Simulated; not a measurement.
Input file:

```yaml
crystal:
  periodic: [false, false, false]
  atoms:
    - {symbol: B, position_ang: [0.000000, -0.066548, 0.000000]}
    - {symbol: H, position_ang: [0.000000, 0.356894, -1.132548]}
    - {symbol: H, position_ang: [0.000000, 0.356894, 1.132548]}
basis:
  gaussian: {orbitals: "6-31++G**"}
total_charge: -1
magnetization: {spin_polarized: false, initial_magnetization: 2}
correlation: {method: ccsdt_q, electrons: all, diis_vectors: 4}
output: {forces: true}
```

```sh
$ dft run in.yaml --threads 1 --pin off --events-out ev --progress --plain --max-ram 2393MiB
```

Log:

```
489 factors; integrals over basis functions are off by at most 2.3e-7 eV
mean field evaluation 1: about -697.6599 eV, gradient 1.6e1 eV
mean field evaluation 2: about -697.6799 eV, gradient 1.6e1 eV
mean field evaluation 4: about -700.1611 eV, gradient 1.9e0 eV
mean field evaluation 8: about -700.2333 eV, gradient 5.6e-3 eV
mean field evaluation 16: about -700.1774 eV, gradient 1.9e0 eV
mean field evaluation 32: about -698.6263 eV, gradient 8.4e-2 eV
mean field evaluation 64: about -698.6277 eV, gradient 2.4e-4 eV
mean field -700.23334096 eV, -25.7331006450 hartree, gradient 2.9e-6 eV, S^2 2.000000; 3 other end points of the search recorded, 0 dependent functions left out
determinant -700.23334096 eV, -25.7331006450 hartree, with singles and doubles -703.13711342 eV, -25.8398123148 hartree
determinant -698.62767830 eV, -25.6740936308 hartree, with singles and doubles -701.27262993 eV, -25.7712938104 hartree
determinant -698.41795200 eV, -25.6663863311 hartree, with singles and doubles -700.98357999 eV, -25.7606714211 hartree
reference -700.23334096 eV, -25.7331006450 hartree; 5, 3 occupied and 26, 28 virtual orbitals, 489 factors
second order -2.36313963 eV of doubles, -0.03757487 eV of singles
cycle   1  -2.75960947 eV  change   -3.6e-1 eV  update   5.4e-2
cycle   2  -2.95601806 eV  change   -2.0e-1 eV  update   2.5e-2
cycle   3  -2.98574010 eV  change   -3.0e-2 eV  update   1.1e-2
cycle   4  -2.98541084 eV  change    3.3e-4 eV  update   5.3e-3
cycle   5  -2.98415180 eV  change    1.3e-3 eV  update   1.9e-3
cycle   6  -2.98345330 eV  change    7.0e-4 eV  update   8.7e-4
cycle   7  -2.98397938 eV  change   -5.3e-4 eV  update   3.9e-4
cycle   8  -2.98413372 eV  change   -1.5e-4 eV  update   1.4e-4
cycle   9  -2.98424837 eV  change   -1.1e-4 eV  update   5.8e-5
cycle  10  -2.98427412 eV  change   -2.6e-5 eV  update   2.7e-5
cycle  11  -2.98428072 eV  change   -6.6e-6 eV  update   1.4e-5
cycle  12  -2.98428468 eV  change   -4.0e-6 eV  update   6.9e-6
cycle  13  -2.98428572 eV  change   -1.0e-6 eV  update   3.3e-6
cycle  14  -2.98428702 eV  change   -1.3e-6 eV  update   1.8e-6
cycle  15  -2.98428782 eV  change   -8.0e-7 eV  update   9.5e-7
cycle  16  -2.98428794 eV  change   -1.3e-7 eV  update   4.9e-7
perturbative correction -0.00196839 eV, -0.0000723368 hartree
the calculation of the forces begins
Total energy: -703.21959728 eV, -25.8428435408 hartree
Atom 0 at     0.000000    -0.066548     0.000000 Å, force    -0.000000    -0.313860     0.000000 eV/Å
Atom 1 at     0.000000     0.356894    -1.132548 Å, force     0.000000     0.156930     0.379701 eV/Å
Atom 2 at     0.000000     0.356894     1.132548 Å, force     0.000000     0.156930    -0.379701 eV/Å
Dipole moment:     0.000000     0.313179     0.000000 e Å
```

Forces (eV/Å):
```
B    0.000 -0.314  0.000
H    0.000  0.157  0.380
H    0.000  0.157 -0.380
```

Ran on 1 thread of Arm Neoverse V1, shared host: 50 s wall, 0.62 GiB peak host memory.
